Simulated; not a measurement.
Calculated with an electronic-structure code (gas phase, PBE0-D4/def2-TZVP geometries, no zero-point term in ΔE). CCSD(T)/CBS adds triple-zeta CCSD(T) − MP2 to the extrapolated MP2 energy (def2 sets, frozen cores). This one scheme is used for every species. Each species was taken in one conformer, which may not be the lowest.

Reaction (formal exchange of groups at a C–N bond): `COC(N)(O)F` + CH₄ → `COC(C)(O)F` + NH₃

| species | CCSD/def2-TZVPP energy (Eh) |
| --- | --- |
| `COC(N)(O)F` | -384.31814 |
| CH₄ | -40.43238 |
| `COC(C)(O)F` | -368.27834 |
| NH₃ | -56.46834 |

Work out ΔE.

ΔE = (-368.27834) + (-56.46834) − (-384.31814) − (-40.43238) = 0.00384 Eh = +10.1 kJ/mol. CCSD(T)/CBS gives +6.7 kJ/mol.

Largest T1 diagnostic among the species: 0.011.

In def2-TZVPP, CCSD(T) changes the Hartree–Fock value by −7.7 kJ/mol (the triples alone add −0.1 kJ/mol) and MP2 changes it by −8.7 kJ/mol.

Wall-clock times of runs on species here: PBE0-D4/def2-TZVP relaxation (4 runs), 0.85 to 25 s each. They ran on 2 to 4 threads of AMD EPYC 7R13 or Arm Neoverse V2 (where recorded), plus one NVIDIA H100 GPU for one of the runs. Some shared hosts and GPUs; development build.
